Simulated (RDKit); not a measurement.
# One shape, several levels: C2H2S (ethynethiol)

Aim: a comparison of 3 runs (MMFF94, UFF, extended Hückel) of C2H2S (ethynethiol). 

Program for the calculation: RDKit 2026.09.1.

1 further run of the same task is left out (set aside as unsound or not needed).

## (1) The system as given

C2H2S has 5 atoms, charge 0, and is taken as a singlet. SMILES: `C#CS`. The shape is that of a PBE0-D4/def2-TZVP optimisation.

Bond lengths: C1–C2 1.204 Å, C2–S3 1.679 Å, C1–H4 1.064 Å, S3–H5 1.346 Å. Angles: C1–C2–S3 175.2°, C2–C1–H4 179.3°, C2–S3–H5 96.7°.

## (2) A single-point energy at MMFF94 (run 1)

mol.sdf

```

     RDKit          3D

  5  4  0  0  0  0  0  0  0  0999 V2000
   -1.1968   -0.3420    0.0019 C   0  0  0  0  0  0  0  0  0  0  0  0
    0.0007   -0.2237    0.0261 C   0  0  0  0  0  0  0  0  0  0  0  0
    1.6789   -0.1976    0.0834 S   0  0  0  0  0  0  0  0  0  0  0  0
   -2.2568   -0.4334   -0.0218 H   0  0  0  0  0  0  0  0  0  0  0  0
    1.8239    1.1231   -0.1310 H   0  0  0  0  0  0  0  0  0  0  0  0
  2  1  3  0
  3  2  1  0
  4  1  1  0
  5  3  1  0
M  END
$$$$
```

ff.py

```python
import json
import numpy as np
from rdkit import Chem
from rdkit.Chem import AllChem

molecule = Chem.MolFromMolFile("mol.sdf", removeHs=False)
symbols = [a.GetSymbol() for a in molecule.GetAtoms()]
start = molecule.GetConformer().GetPositions().copy()

props = AllChem.MMFFGetMoleculeProperties(molecule, mmffVariant="MMFF94")
ff = AllChem.MMFFGetMoleculeForceField(molecule, props)
e = ff.CalcEnergy()
g = np.array(ff.CalcGrad()).reshape(-1, 3)
print(f"MMFF94 energy {e:.5f} kcal/mol, gradient norm {np.linalg.norm(g):.4f} kcal/mol/angstrom")
print("atom  type  charge   gradient")
for i, a in enumerate(symbols):
    print(f"{a:<2}{i + 1:<3} {props.GetMMFFAtomType(i):4d} {props.GetMMFFPartialCharge(i):8.4f}  " + " ".join(f"{c:9.4f}" for c in g[i]))
names = ["Bond", "Angle", "StretchBend", "Oop", "Torsion", "VdW", "Ele"]
terms = []
for name in names:
    for other in names:
        getattr(props, f"SetMMFF{other}Term")(other == name)
    terms.append(AllChem.MMFFGetMoleculeForceField(molecule, props).CalcEnergy())
    print(f"{name:<12} {terms[-1]:11.5f} kcal/mol")
json.dump(dict(symbols=symbols, start=start.tolist(), energy=e, gradient=g.tolist(), charges_other=[props.GetMMFFPartialCharge(i) for i in range(len(symbols))], atom_types=[str(props.GetMMFFAtomType(i)) for i in range(len(symbols))], energy_term_names=names, energy_terms=terms), open("results.json", "w"))
```

On the command line:

```sh
python ff.py
```

Output:

```text
MMFF94 energy -2.08337 kcal/mol, gradient norm 22.9161 kcal/mol/angstrom
atom  type  charge   gradient
C 1      4  -0.1770    -8.4791   -6.3123    0.7482
C 2      4   0.0360    14.4619   10.2800   -1.1895
S 3     15  -0.2160    -4.9293   -7.6525    1.0953
H 4      5   0.1770     0.5230    0.6845   -0.0969
H 5     71   0.1800    -1.5766    3.0003   -0.5571
Bond             0.05669 kcal/mol
Angle            0.25015 kcal/mol
StretchBend      0.00461 kcal/mol
Oop              0.00000 kcal/mol
Torsion          0.00000 kcal/mol
VdW             -0.07811 kcal/mol
Ele             -2.31670 kcal/mol
```

Run time: 0.18 s. Hardware: 1 thread of Arm Neoverse V2, shared host.

## (3) The energy at UFF (run 2)

mol.sdf is that of step 2.

ff.py

```python
import json
import numpy as np
from rdkit import Chem
from rdkit.Chem import AllChem

molecule = Chem.MolFromMolFile("mol.sdf", removeHs=False)
symbols = [a.GetSymbol() for a in molecule.GetAtoms()]
start = molecule.GetConformer().GetPositions().copy()

ff = AllChem.UFFGetMoleculeForceField(molecule)
e = ff.CalcEnergy()
g = np.array(ff.CalcGrad()).reshape(-1, 3)
print(f"UFF energy {e:.5f} kcal/mol, gradient norm {np.linalg.norm(g):.4f} kcal/mol/angstrom")
json.dump(dict(symbols=symbols, start=start.tolist(), energy=e, gradient=g.tolist()), open("results.json", "w"))
```

On the command line:

```sh
python ff.py
```

Output:

```text
UFF energy 3.75119 kcal/mol, gradient norm 85.9108 kcal/mol/angstrom
```

It took 0.18 s on 1 thread of Arm Neoverse V2, shared host.

## (4) Energy and one-electron properties at extended Hückel (run 3)

mol.xyz

```xyz
5

C     -1.196800    -0.342000     0.001900
C      0.000700    -0.223700     0.026100
S      1.678900    -0.197600     0.083400
H     -2.256800    -0.433400    -0.021800
H      1.823900     1.123100    -0.131000
```

run.py

```python
# eht eht with RDKit
import json
import numpy as np
from rdkit import Chem
from rdkit.Chem import AllChem
from rdkit.Chem import rdDetermineBonds
from rdkit.Chem import rdEHTTools

m = Chem.MolFromXYZFile("mol.xyz")
symbols = [a.GetSymbol() for a in m.GetAtoms()]
start = m.GetConformer().GetPositions().copy()

ok, res = rdEHTTools.RunMol(m, keepOverlapAndHamiltonianMatrices=True)
if not ok:
    raise RuntimeError("the extended Hueckel run failed")
eps = np.array(res.GetOrbitalEnergies())
nel = res.numElectrons
homo = (nel + 1) // 2 - 1
print(f"{res.numOrbitals} orbitals, {nel} valence electrons, sum of one-electron energies {res.totalEnergy:.4f} eV")
for i in range(max(0, homo - 8), min(len(eps), homo + 4)):
    print(f"{i + 1:4d} {eps[i]:10.4f} eV", "(HOMO)" if i == homo else "(LUMO)" if i == homo + 1 else "")
q = np.array(res.GetAtomicCharges())
print("Mulliken charges:", " ".join(f"{a}{i + 1}={c:+.3f}" for i, (a, c) in enumerate(zip(symbols, q))))
op = res.GetReducedOverlapPopulationMatrix()
pairs = [(k, i, op[i * (i + 1) // 2 + k]) for i in range(len(symbols)) for k in range(i) if abs(op[i * (i + 1) // 2 + k]) > 0.1]
print("reduced overlap populations above 0.1")
for k, i, p in pairs:
    print(f"  {symbols[k]}{k + 1}-{symbols[i]}{i + 1} {p:7.3f}")
json.dump(dict(symbols=symbols, start=start.tolist(), energy=res.totalEnergy * 23.060548, homo=eps[homo], lumo=eps[homo + 1] if homo + 1 < len(eps) else None, orbital_energies=eps.round(4).tolist(), charges_mulliken=q.tolist(), bond_orders=[[k + 1, i + 1, round(p, 4)] for k, i, p in pairs], nel=nel), open("results.json", "w"))
```

On the command line:

```sh
python run.py
```

Output:

```text
14 orbitals, 16 valence electrons, sum of one-electron energies -266.7917 eV
   1   -27.4392 eV
   2   -22.3381 eV
   3   -18.0264 eV
   4   -14.8516 eV
   5   -13.7620 eV
   6   -13.6252 eV
   7   -12.3943 eV
   8   -10.9591 eV (HOMO)
   9    -6.7728 eV (LUMO)
  10    -6.1573 eV
  11     1.7072 eV
Mulliken charges: C1=-0.481 C2=-0.068 S3=+0.457 H4=+0.119 H5=-0.027
reduced overlap populations above 0.1
  C1-C2   1.816
  C2-S3   0.923
  C1-H4   0.789
  S3-H5   0.708
```

Run time: 0.18 s. Hardware: 1 thread of Arm Neoverse V2, shared host.

Atomic charges (e):

```tsv
atom	Mulliken
C1	-0.481
C2	-0.068
S3	+0.457
H4	+0.119
H5	-0.027
```

## (5) Overview of the runs

```tsv
run	level	task	energy (Eh)	largest force (eV/Å)	wall time
1	MMFF94	energy	-0.003320	0.771	0.18 s
2	UFF	energy	0.005978	2.681	0.18 s
3	extended Hückel	properties	-9.804414	–	0.18 s
```

## (6) Results

| quantity | value |
| --- | --- |
| run 3: sum of orbital energies | -9.80441 Eh |
| run 3: HOMO energy | -10.96 eV |
| run 3: LUMO energy | -6.77 eV |
| run 3: HOMO–LUMO gap | 4.19 eV |

Force-field and semi-empirical energies have zeros of their own, so their totals don't compare. All runs together took 0.54 s, the longest 0.18 s.
